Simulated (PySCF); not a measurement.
The scaffold allenyl-X carries different groups X. All species are isolated molecules in the gas phase. One relaxed conformer stands for each flexible species; it need not be the lowest. Strings in code marks are SMILES.

The numbers are results of PBE-D3(BJ)/def2-TZVP // PBE0-D3(BJ)/def2-TZVP in PySCF, not measurements. Delta-SCF ions had no search for a lower state. Excitations are Tamm–Dancoff values on a coarser integration grid. The basis has no diffuse functions, so Rydberg states are missing or too high.

| species | vertical ionisation energy (Delta-SCF) (eV) | LUMO (eV) | T1 excitation (TDA) (eV) | S1–T1 gap (TDA) (eV) |
|---|---|---|---|---|
| X = methyl | 9.30 | -0.62 | 4.66 | 0.86 |
| X = fluoro | 9.74 | -1.68 | 4.23 | 0.45 |
| X = hydroxy (`C=C=CO`) | 8.81 | -1.32 | 3.82 | 0.39 |
| X = silyl | – | -1.18 | 4.60 | 0.75 |
| X = mercapto (`C=C=CS`) | 8.39 | -1.30 | 3.77 | 0.39 |
| X = selanyl (`C=C=C[SeH]`) | 8.20 | -1.53 | 3.48 | 0.41 |
